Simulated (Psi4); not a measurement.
# C4H5N (pyrrole): BHLYP/def2-SVP

Aim: the energy change on altering one bond length of C4H5N (pyrrole) at BHLYP/def2-SVP, from 2 runs. 

The results are computed with Psi4 1.11.

### Step 1. The molecule

The species is C4H5N (10 atoms), meant as a singlet with charge 0. SMILES: `c1cc[nH]c1`. The coordinates come from a PBE0-D4/def2-TZVP relaxation.

Bond lengths: C1–C2 1.417 Å, C2–C3 1.371 Å, C3–N4 1.363 Å, C1–C5 1.371 Å, N4–C5 1.363 Å, C1–H6 1.079 Å, C2–H7 1.079 Å, C3–H8 1.078 Å, N4–H9 1.003 Å, C5–H10 1.078 Å. Some angles: C1–C2–C3 107.3°, C2–C1–C5 107.3°, C2–C3–N4 107.7°, C3–N4–C5 110.0°, C1–C5–N4 107.7°, C1–C2–H7 126.9°, C3–C2–H7 125.7°, C2–C1–H6 126.9°, C5–C1–H6 125.7°, C2–C3–H8 131.0°.

### Step 2. Energy and gradient at BHLYP/def2-SVP

The input, job.in:

```
memory 1600 MB

molecule system {
  0 1
  C
  C 1 1.41651
  C 2 1.371145 1 107.32524
  N 3 1.363408 2 107.69373 1 0.00446
  C 4 1.363405 3 109.96059 2 -0.00479
  H 1 1.078574 5 125.73119 4 179.99894
  H 2 1.078561 3 125.74005 4 -179.99338
  H 3 1.077875 4 121.34147 5 -179.99619
  H 4 1.003068 5 125.02304 1 -179.99835
  H 5 1.078006 4 121.33482 9 -0.00113
  units angstrom
  symmetry c1
  no_reorient
  no_com
}

set globals {
  basis                def2-SVP
  puream               true
  e_convergence        1e-09
  d_convergence        1e-08
  scf_type             pk
  dft_radial_points    99
  dft_spherical_points 590
}

energy_value, wavefunction = gradient('bhhlyp', return_wfn=True)
```

On the command line:

```sh
$ psi4 -n 1 job.in job.out
```

job.out:

```text
[...]
  Running in c1 symmetry.
[...]
  Nuclear repulsion =  161.734891903908675
[...]
  Multiplicity = 1
[...]
  Nalpha       = 18
  Nbeta        = 18
[...]
    Number of basis functions: 95
[...]
   @RKS iter   1:  -209.67891843458233    4.13118e-02   6.33583e-03 DIIS/ADIIS
[...]
   @RKS iter  11:  -209.88726048155186   -2.24532e-12   2.97063e-09 DIIS
[...]
    Orbital Energies [Eh]
    ---------------------
    Doubly Occupied:
       1A    -14.847561     2A    -10.606744     3A    -10.606724
       4A    -10.567285     5A    -10.566739     6A     -1.094671
       7A     -0.871187     8A     -0.814827     9A     -0.668393
      10A     -0.643548    11A     -0.619573    12A     -0.497586
      13A     -0.489334    14A     -0.476424    15A     -0.452824
      16A     -0.438139    17A     -0.289097    18A     -0.252095
[...]
  @RKS Final Energy:  -209.88726048155186
   => Energetics <=
    Nuclear Repulsion Energy =            161.7348919039086752
    One-Electron Energy =                -602.2709352136666894
    Two-Electron Energy =                 246.4451018619019749
    DFT Exchange-Correlation Energy =     -15.7963190336957933
    Empirical Dispersion Energy =           0.0000000000000000
    VV10 Nonlocal Energy =                  0.0000000000000000
    Total Energy =                       -209.8872604815518628
[...]
 Multipole Moments:
 ------------------------------------------------------------------------------------
     Multipole            Electronic (a.u.)      Nuclear  (a.u.)        Total (a.u.)
 ------------------------------------------------------------------------------------
 L = 1.  Multiply by 2.5417464519 to convert [e a0] to [Debye]
 Dipole X            :         -0.0000708            0.0001726            0.0001018
 Dipole Y            :         -0.8320466            0.0398126           -0.7922340
 Dipole Z            :          0.0001571           -0.0001556            0.0000014
 Magnitude           :                                                    0.7922340
[...]
  -Total Gradient:
     Atom            X                  Y                   Z
    ------   -----------------  -----------------  -----------------
       1       -0.000001700646     0.002027203218     0.002358854534
       2        0.000004692797     0.002039677415    -0.002343357840
       3       -0.000015248748    -0.001000198427     0.004060225868
       4        0.000008428685     0.000438948593    -0.000016255529
       5       -0.000004510089    -0.000910010732    -0.003961952982
       6       -0.000000283363    -0.001273439054     0.000824128458
       7        0.000003545886    -0.001271145945    -0.000843473958
       8        0.000002175901     0.000385942039    -0.001467785851
       9        0.000001693957    -0.000773848145     0.000007188340
      10        0.000001206828     0.000336835463     0.001382496451
[...]
```

It took 17 s on 1 thread of AMD EPYC 9R45 (Zen 5), shared host; peak memory 0.84 GiB.

### Step 3. The distorted shape at the same level

The input, input.json:

```json
{
 "schema_name": "qcschema_input",
 "schema_version": 1,
 "molecule": {
  "schema_name": "qcschema_molecule",
  "schema_version": 2,
  "symbols": ["C", "C", "C", "N", "C", "H", "H", "H", "H", "H"],
  "geometry": [-0.03675706, -0.12298149, 0.15425645, 0.65412681, -2.61458538, 0.84703005, -0.59290346, -3.17753479, 3.04742715, -2.00207223, -1.12075688, 3.69711499, -1.6821416, 0.75044993, 1.95516545, 1.36305945, 2.16071285, -3.44194716, 1.92269996, -3.85689134, -0.1537689, -0.58893504, -4.8631705, 4.19090043, -3.1103966, -1.00189311, 5.2302498, -2.64155555, 2.53869776, 2.13298868],
  "molecular_charge": 0,
  "molecular_multiplicity": 1,
  "fix_symmetry": "c1",
  "fix_com": true,
  "fix_orientation": true
 },
 "driver": "gradient",
 "model": {
  "method": "bhhlyp",
  "basis": "def2-SVP"
 },
 "keywords": {
  "puream": true,
  "e_convergence": 1e-09,
  "d_convergence": 1e-08,
  "scf_type": "pk",
  "dft_radial_points": 99,
  "dft_spherical_points": 590
 }
}
```

On the command line:

```sh
$ psi4 --qcschema input.json -n 1 --memory 1600MB
```

stdout (excerpt; [...] marks lines left out):

```text
[...]
  Running in c1 symmetry.
[...]
  Nuclear repulsion =  158.383329937803865
[...]
  Multiplicity = 1
[...]
  Nalpha       = 18
  Nbeta        = 18
[...]
    Number of basis functions: 95
[...]
   @RKS iter   1:  -209.26961534705259    1.59263e-01   7.64743e-03 ADIIS/DIIS
[...]
   @RKS iter  14:  -209.67822227957492   -9.66338e-13   1.55116e-09 DIIS
[...]
  @RKS Final Energy:  -209.67822227957492
   => Energetics <=
    Nuclear Repulsion Energy =            158.3833299378038646
    One-Electron Energy =                -594.9299955667697759
    Two-Electron Energy =                 242.5510844307016214
    DFT Exchange-Correlation Energy =     -15.6826410813106278
    Empirical Dispersion Energy =           0.0000000000000000
    VV10 Nonlocal Energy =                  0.0000000000000000
    Total Energy =                       -209.6782222795749249
[...]
 Multipole Moments:
 ------------------------------------------------------------------------------------
     Multipole            Electronic (a.u.)      Nuclear  (a.u.)        Total (a.u.)
 ------------------------------------------------------------------------------------
 L = 1.  Multiply by 2.5417464519 to convert [e a0] to [Debye]
 Dipole X            :         26.3765935          -27.0156853           -0.6390917
 Dipole Y            :         43.5944785          -43.8557529           -0.2612744
 Dipole Z            :        -68.7526174           69.8615024            1.1088850
 Magnitude           :                                                    1.3062651
[...]
  -Total Gradient:
     Atom            X                  Y                   Z
    ------   -----------------  -----------------  -----------------
       1       -0.006175867469    -0.013628497775     0.018292101367
       2       -0.011436118983     0.002090938577     0.015222464316
       3        0.002124899229    -0.009141546354     0.003166355109
       4       -0.003130925892     0.000940496510     0.003903194587
       5       -0.000418007532    -0.013281848153     0.009675627145
       6        0.020065551581     0.032120383401    -0.051129829072
       7       -0.000700850060     0.001182296406     0.000208450816
       8       -0.001057914510     0.001847924368     0.000277007724
       9        0.000364241736    -0.001130291022     0.000237020129
      10        0.000366023700    -0.001000633122     0.000146635157
[...]
```

It took 19 s on 1 thread of AMD EPYC 9R45 (Zen 5), shared host; peak memory 0.82 GiB.

### Step 4. Results

At BHLYP/def2-SVP:

| quantity | value |
| --- | --- |
| first shape: total energy | -209.88726 Eh |
| first shape: dipole moment | 2.01 D |
| first shape: HOMO energy | -6.86 eV |
| first shape: LUMO energy | 2.47 eV |
| first shape: HOMO–LUMO gap | 9.33 eV |
| first shape: largest force on an atom | 0.215 eV/Å |
| distorted shape: total energy | -209.67822 Eh |
| distorted shape: dipole moment | 3.32 D |
| distorted shape: HOMO energy | -7.31 eV |
| distorted shape: LUMO energy | -2.12 eV |
| distorted shape: HOMO–LUMO gap | 5.18 eV |
| distorted shape: largest force on an atom | 3.272 eV/Å |
| energy change with the C1–H6 bond stretched from 1.079 to 2.373 Å | 5.688 eV |

What this shows: With the C1–H6 bond stretched from 1.079 to 2.373 Å the energy rises by 5.69 eV (131 kcal/mol). The first shape isn't relaxed at this level, so the change isn't measured from a minimum. A restricted reference can't describe the breaking bond well at this length.
